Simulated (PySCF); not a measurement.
Molecule: SMILES CS, CH4S.

Mapped SMILES: `[CH3:1][SH:2]`. Hydrogens are named by the atom that carries them.

Geometry PBE0-D3(BJ)/def2-SVP throughout; GIAO in PySCF, gas phase, one conformer, non-relativistic; equivalent atoms averaged; basis pcSseg-2.

(1) How do the shifts δ (against TMS, CS2 at the same level) depend on the functional? (ppm; last column core-seconds on shared hosts with different chips, so compare them loosely; the GGAs took longer than the global hybrids here, which isn't the general rule, and the cause wasn't traced)

(2) Which nucleus moves most, in ppm?

## Answers

(1) 
```
functional                    kind    C1      S2  H(C1)  H(S2)  core-s
        HF            Hartree–Fock  11.0  -124.9   1.95   1.62     3.1
       LDA                     LDA   9.5  -128.8   2.02   1.56     7.1
       PBE                     GGA  11.8  -110.2   2.05   1.40     9.1
      BLYP                     GGA  12.9   -88.9   2.12   1.36     8.7
      BP86                     GGA  12.2  -108.9   2.04   1.36     8.6
      OPBE                     GGA  13.0  -118.1   2.02   1.41       9
       KT2                     GGA  11.8  -104.5   2.06   1.39       9
       KT3                     GGA  13.4   -94.2   2.09   1.36     9.1
     B97-D                     GGA  13.7   -94.6   2.10   1.39     8.7
     B3LYP           global hybrid  12.2  -103.6   2.05   1.42     6.5
      PBE0           global hybrid  11.4  -124.7   1.99   1.47     6.4
  mPW1PW91           global hybrid  11.8  -122.8   1.99   1.44     3.6
      WP04           global hybrid  15.6   -86.7   1.96   1.14     6.9
     B97-2           global hybrid  12.5  -115.1   2.01   1.43     6.5
 BHandHLYP           global hybrid  11.5  -116.4   2.00   1.51     6.5
 CAM-B3LYP  range-separated hybrid  10.6  -113.0   1.99   1.51     8.8
   wB97X-D  range-separated hybrid  11.1  -122.3   1.93   1.47     8.6
   LC-wPBE  range-separated hybrid   9.5  -137.1   1.85   1.52      11
```

(2) S2 (thiol sulfur): from -137.1 ppm with LC-wPBE to -86.7 ppm with WP04. The smallest spread is 0.27 ppm, at H(C1). Proton shifts span only some 12 ppm, so a few tenths of a ppm matter as much there as several ppm in carbon.

Hardware used for the timed runs behind this: one thread of Arm Neoverse N1 or Arm Neoverse V2. The machines were shared with other jobs.
